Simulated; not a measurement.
Input (PBE0/def2-QZVPP):
A basis named .json is the Basis Set Exchange file of that set.

Input:
```yaml
crystal:
  periodic: [false, false, false]
  atoms:
    - {symbol: C, position_ang: [0.00870368, 0.24236856, 1.01481407]}
    - {symbol: C, position_ang: [-0.00086318, 0.31258279, -0.29157606]}
    - {symbol: Cl, position_ang: [0.01236969, -0.93835860, 2.16987396]}
    - {symbol: Cl, position_ang: [-0.01462855, -1.09299102, -1.31673384]}
    - {symbol: Cl, position_ang: [-0.00050837, 1.83548443, -1.10840059]}
basis:
  gaussian:
    orbitals: def2-QZVPP.json
hamiltonian:
  xc: {name: PBE0}
magnetization: {spin_polarized: true, initial_magnetization: 1}
```

Output:

```
Functional definition: PBE0
integrals: 0.37 GiB planned
1432 factors; their error is unknown
mean field: 3.50 GiB planned
mean field evaluation 1: about -39622.1843 eV, gradient 3.2e1 eV
mean field evaluation 2: about -39614.3793 eV, gradient 5.1e1 eV
mean field evaluation 4: about -39627.1256 eV, gradient 2.5e0 eV
mean field evaluation 8: about -39627.1598 eV, gradient 9.8e-2 eV
mean field evaluation 16: about -39627.2051 eV, gradient 1.8e-3 eV
mean field -39627.20506470 eV, -1456.2729258436 hartree, gradient 1.5e-5 eV, S^2 0.765916; 0 other end points of the search recorded, 0 dependent functions left out
reference -39627.20509439 eV, -1456.2729269345 hartree; 32, 31 occupied and 292, 293 virtual orbitals, 1432 factors
Total energy: -39627.20509439 eV, -1456.2729269345 hartree
```

It need not be the lowest isomer of its formula.
